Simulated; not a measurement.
Breaking the Si1–H2 bond in SiH4 (SMILES [SiH4]) (multiplicity 1 held, fragments rigid). Energies count from the point at 1.480 Å.
Geometry at that point (charge 0, multiplicity 1):
```xyz
5

Si     0.00000     0.00000     0.00000
H     -0.18364    -1.14635    -0.91836
H     -0.73864     1.17247    -0.52051
H      1.44017     0.32787     0.09808
H     -0.51789    -0.35400     1.34078
```

R- and RO- levels are restricted; in cc, def2 and unpolarised 6-31G sets they are followed outwards from rest. U- levels take the lowest unrestricted solution at each point, which mixes spins at long bonds. Full CI gives the lowest state of the spin. Levels need not reach the same state.

Correlated levels freeze the cores.

Run with an electronic-structure code (Gaussian basis) for Hartree–Fock, density functionals and correlated methods. Each number belongs to the level named beside it.

The comparison value is 78.94 kcal/mol (FCI/6-31G). Full CI is exact for the correlated electrons in its own basis alone.

### Question
Order these levels by the size of their error in the energy at R = 4.737 Å, against full CI in the same basis, smallest first: U-HF/6-31G, U-CCSD/6-31G, U-SCS-MP2/6-31G, U-MP2/6-31G, R-CCSD/6-31G. Give each level's value less the comparison value.

### Answer
U-CCSD/6-31G (0.00 kcal/mol), U-SCS-MP2/6-31G (-0.95 kcal/mol), U-MP2/6-31G (-2.34 kcal/mol), R-CCSD/6-31G (3.95 kcal/mol), U-HF/6-31G (-10.46 kcal/mol)

R-CCSD ends too high at this length because its closed-shell reference cannot describe the two separated radicals: the excess is a failure of the method, not part of the bond's true energy.

Doubts at one or more of the structures used: a spin-contaminated determinant (U-HF/6-31G, U-CCSD/6-31G, U-SCS-MP2/6-31G, U-MP2/6-31G); other coupled-cluster roots lie near (R-CCSD/6-31G); T1 above 0.05 (R-CCSD/6-31G); a restricted determinant that unrestricted orbitals would lower (R-CCSD/6-31G).

The program is an electronic-structure code.
